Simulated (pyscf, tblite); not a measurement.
# Routes from `[OH][Ga]` [singlet] + `[NH3]`

Candidate steps break at most two bonds and form at most two. Each was searched with GFN2-xTB (tblite) first. Structures and frequencies: ωB97X-D3(BJ)/def2-SVP in PySCF. Energies: ωB97M-D3(BJ)/def2-TZVP, eV, from the separated reactants, singlet surface; ΔG‡ with ideal gas, 1 atm, RRHO with modes under 100 cm⁻¹ raised to 100, one conformer, R ln 2 for chiral ones without a mode under 150 cm⁻¹.

```tsv
products	type	ΔE‡	ΔE	ΔG‡ 298 K	ΔG‡ 900 K	ν‡ (cm⁻¹)
H₂N–Ga [singlet] + H₂O	four-centre exchange	0.43	+0.59	–	–	769i
HO–Ga [singlet] + NH₃	four-centre exchange	1.50	0.00	1.94	2.83	1209i
H₂N–GaH–OH	insertion	2.30	-0.36	2.61	3.43	1453i
O=GaH + NH₃	concerted two-bond exchange	2.98	+2.09	3.44	4.31	129i
HN=Ga–OH + H₂	concerted two-bond exchange	4.06	+2.62	4.21	4.96	1214i
```

A dash marks a saddle under its separated products, where this table gives no free-energy barrier. Row 1: On the reactant side the descent ends in an adduct with a Ga–N contact, 0.54 eV under the separated species and 0.92 eV under the saddle at ωB97X-D3(BJ)/def2-TZVP. On the product side the descent ends in a bound adduct, 0.36 eV under the separated species and 0.18 eV under the saddle at ωB97X-D3(BJ)/def2-TZVP. Row 2: On the reactant side the descent ends in a complex, 0.28 eV under the separated species and 1.80 eV under the saddle at ωB97X-D3(BJ)/def2-TZVP. On the product side the descent ends in a complex, 0.28 eV under the separated species and 1.80 eV under the saddle at ωB97X-D3(BJ)/def2-TZVP. Row 3: On the reactant side the descent ends in an adduct with a Ga–N contact, 0.54 eV under the separated species and 2.74 eV under the saddle at ωB97X-D3(BJ)/def2-TZVP. Row 4: On the reactant side the descent ends in a complex, 0.28 eV under the separated species and 3.19 eV under the saddle at ωB97X-D3(BJ)/def2-TZVP. Row 5: On the reactant side the descent ends in an adduct with a Ga–N contact, 0.54 eV under the separated species and 4.56 eV under the saddle at ωB97X-D3(BJ)/def2-TZVP. 

Candidates for which no direct saddle was found, with how the search ended (this doesn't prove that none exists):
- H₂N–Ga=O + H₂: search ended on a saddle between other species

Plain bond fissions and candidates not yet searched are not listed, and one of them may be faster. Each barrier is that of the saddle found; lower ones may exist. A restricted solution here is unstable towards spin polarisation, so biradical character is likely and single-reference numbers are less safe. Elements up to Kr have no core potential and no relativistic terms here.
